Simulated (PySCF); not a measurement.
**One shape, several levels: C6H10 (SMILES CC1=CCCC1)**

We compute a comparison of 4 runs (B3LYP/6-31G*, BLYP/6-31G*, M06-L/6-31G*, TPSS/6-31G*) of C6H10. Input form: a Python script.

Program for the calculation: PySCF 2.14.0.

### 1 Starting point

C6H10 has 16 atoms, charge 0, and is taken as a singlet. SMILES: `CC1=CCCC1`. The shape is that of a GFN2-xTB optimisation. This is one conformer, not always the lowest.

Bond lengths: C1–C2 1.495 Å, C2–C3 1.324 Å, C3–C4 1.497 Å, C4–C5 1.542 Å, C2–C6 1.505 Å, C5–C6 1.540 Å, C1–H7 1.089 Å, C1–H8 1.087 Å, C1–H9 1.089 Å, C3–H10 1.077 Å, C4–H11 1.093 Å, C4–H12 1.093 Å, C5–H13 1.089 Å, C5–H14 1.089 Å, C6–H15 1.093 Å, C6–H16 1.093 Å. Some angles: C1–C2–C3 127.6°, C1–C2–C6 120.8°, C3–C2–C6 111.6°, C2–C3–C4 113.1°, C3–C4–C5 104.3°, C4–C5–C6 106.2°, C2–C6–C5 104.8°, C2–C1–H7 110.6°, C2–C1–H8 110.7°, C2–C1–H9 110.7°.

### 2 The energy at B3LYP/6-31G(d) (spherical functions) (run 1)

run.py reads:

```python
from pyscf import gto, dft

system = gto.Mole()
system.atom = [
    ('C', (-0.194340, 0.061450, 2.212910)),
    ('C', (0.038000, 0.003800, 0.737120)),
    ('C', (1.184760, -0.200410, 0.107540)),
    ('C', (1.045750, -0.196800, -1.383200)),
    ('C', (-0.456200, 0.056700, -1.623780)),
    ('C', (-1.099730, 0.186120, -0.230420)),
    ('H', (0.077920, -0.883540, 2.681760)),
    ('H', (-1.240340, 0.265070, 2.428850)),
    ('H', (0.412470, 0.843590, 2.667310)),
    ('H', (2.141600, -0.357860, 0.576420)),
    ('H', (1.666900, 0.583030, -1.830730)),
    ('H', (1.370330, -1.150620, -1.806860)),
    ('H', (-0.606330, 0.965990, -2.204550)),
    ('H', (-0.902130, -0.766400, -2.180470)),
    ('H', (-1.570110, 1.162230, -0.087620)),
    ('H', (-1.868550, -0.572340, -0.064290)),
]
system.verbose = 3
system.basis = '6-31g*'
system.max_memory = 1860
system.spin = 0
system.build()

ks = dft.RKS(system, xc='b3lyp')
ks.conv_tol = 1e-10
ks.grids.level = 5
ks.kernel()
if not ks.converged:
    ks = ks.newton().run(ks.mo_coeff, ks.mo_occ)

etot = ks.e_tot
print('E = %.10f Eh' % etot)
```

On the command line:

```console
$ OMP_NUM_THREADS=1 python run.py
```

Output:

```text
converged SCF energy = -234.638355711101
E = -234.6383557111 Eh
```

Wall time 38 s (1 thread of Intel Xeon at 2.70GHz, shared host); peak memory 0.56 GiB.

### 3 The energy at BLYP/6-31G(d) (spherical functions) (run 2)

mol.xyz reads:

```xyz
16
C6H10
C     -0.194340     0.061450     2.212910
C      0.038000     0.003800     0.737120
C      1.184760    -0.200410     0.107540
C      1.045750    -0.196800    -1.383200
C     -0.456200     0.056700    -1.623780
C     -1.099730     0.186120    -0.230420
H      0.077920    -0.883540     2.681760
H     -1.240340     0.265070     2.428850
H      0.412470     0.843590     2.667310
H      2.141600    -0.357860     0.576420
H      1.666900     0.583030    -1.830730
H      1.370330    -1.150620    -1.806860
H     -0.606330     0.965990    -2.204550
H     -0.902130    -0.766400    -2.180470
H     -1.570110     1.162230    -0.087620
H     -1.868550    -0.572340    -0.064290
```

job.py reads:

```python
from pyscf import gto, dft

mol = gto.Mole()
mol.atom = 'mol.xyz'
mol.max_memory = 1860
mol.charge = 0
mol.verbose = 3
mol.basis = '6-31g*'
mol.build()

mf = dft.RKS(mol)
mf.xc = 'blyp'
mf.conv_tol = 1e-10
mf.grids.level = 5
mf.kernel()
if not mf.converged:
    mf = mf.newton().run(mf.mo_coeff, mf.mo_occ)

e_tot = mf.e_tot
print('E(%s) = %.9f' % ('BLYP', e_tot))
```

On the command line:

```console
$ OMP_NUM_THREADS=1 python job.py
```

Output:

```text
converged SCF energy = -234.485022574562
E(BLYP) = -234.485022575
```

Wall time 43 s (1 thread of Intel Xeon at 2.70GHz, shared host); peak memory 0.55 GiB.

### 4 The energy at M06-L/6-31G(d) (spherical functions) (run 3)

input.py reads:

```python
from pyscf import gto, dft

system = gto.M(
    atom='''
C     -0.194340     0.061450     2.212910
C      0.038000     0.003800     0.737120
C      1.184760    -0.200410     0.107540
C      1.045750    -0.196800    -1.383200
C     -0.456200     0.056700    -1.623780
C     -1.099730     0.186120    -0.230420
H      0.077920    -0.883540     2.681760
H     -1.240340     0.265070     2.428850
H      0.412470     0.843590     2.667310
H      2.141600    -0.357860     0.576420
H      1.666900     0.583030    -1.830730
H      1.370330    -1.150620    -1.806860
H     -0.606330     0.965990    -2.204550
H     -0.902130    -0.766400    -2.180470
H     -1.570110     1.162230    -0.087620
H     -1.868550    -0.572340    -0.064290
''',
    basis='6-31g*',
    verbose=3,
    max_memory=1860,
)

ks = dft.RKS(system, xc='m06-l')
ks.conv_tol = 1e-10
ks.grids.level = 5
ks.kernel()
if not ks.converged:
    ks = ks.newton().run(ks.mo_coeff, ks.mo_occ)

e_final = ks.e_tot
print(f'total energy: {e_final:.8f} hartree')
```

On the command line:

```console
$ OMP_NUM_THREADS=1 python input.py
```

Output:

```text
converged SCF energy = -234.595900902068
total energy: -234.59590090 hartree
```

Run time: 69 s. Hardware: 1 thread of Intel Xeon at 2.70GHz, shared host; peak memory 0.61 GiB.

### 5 A single-point energy at TPSS/6-31G(d) (spherical functions) (run 4)

Changes to run.py since step 2:

```diff
@@ -2,4 +2,4 @@
 
-system = gto.Mole()
-system.atom = [
+mol = gto.M(
+    atom=[
     ('C', (-0.194340, 0.061450, 2.212910)),
@@ -20,12 +20,12 @@
     ('H', (-1.868550, -0.572340, -0.064290)),
-]
-system.verbose = 3
-system.basis = '6-31g*'
-system.max_memory = 1860
-system.spin = 0
-system.build()
+],
+    verbose=3,
+    max_memory=1860,
+    basis='6-31g*',
+    charge=0,
+)
 
-ks = dft.RKS(system, xc='b3lyp')
+ks = dft.RKS(mol, xc='tpss')
+ks.grids.level = 5
 ks.conv_tol = 1e-10
-ks.grids.level = 5
 ks.kernel()
@@ -34,3 +34,3 @@
 
-etot = ks.e_tot
-print('E = %.10f Eh' % etot)
+e_final = ks.e_tot
+print('E(%s) = %.9f' % ('TPSS', e_final))
```

On the command line:

```console
$ OMP_NUM_THREADS=1 python run.py
```

Output:

```text
converged SCF energy = -234.679283491551
E(TPSS) = -234.679283492
```

It took 75 s on 1 thread of Intel Xeon at 2.70GHz, shared host; peak memory 0.61 GiB.

### 6 All runs side by side

| run | level | energy (Eh) | dipole moment (D) | HOMO energy (eV) | LUMO energy (eV) | wall time |
| --- | --- | --- | --- | --- | --- | --- |
| 1 | B3LYP/6-31G* (spherical functions) | -234.638356 | 0.26 | -5.98 | 1.09 | 38 s |
| 2 | BLYP/6-31G* (spherical functions) | -234.485023 | 0.27 | -4.87 | 0.44 | 43 s |
| 3 | M06-L/6-31G* (spherical functions) | -234.595901 | 0.27 | -5.29 | 0.42 | 69 s |
| 4 | TPSS/6-31G* (spherical functions) | -234.679283 | 0.24 | -5.15 | 0.40 | 75 s |

### 7 Results

| quantity | value |
| --- | --- |
| run 4: total energy | -234.67928 Eh |
| run 4: dipole moment | 0.24 D |
| run 4: HOMO energy | -5.15 eV |
| run 4: LUMO energy | 0.40 eV |
| run 4: HOMO–LUMO gap | 5.55 eV |

**Reading.** The dipole moment (its size) runs from 0.24 D (TPSS/6-31G*) to 0.27 D (M06-L/6-31G*). The HOMO–LUMO gap runs from 5.31 eV (BLYP/6-31G*) to 7.06 eV (B3LYP/6-31G*). Totals of different functionals can't be ranked against each other. All runs together took 3.7 min, the longest 75 s.
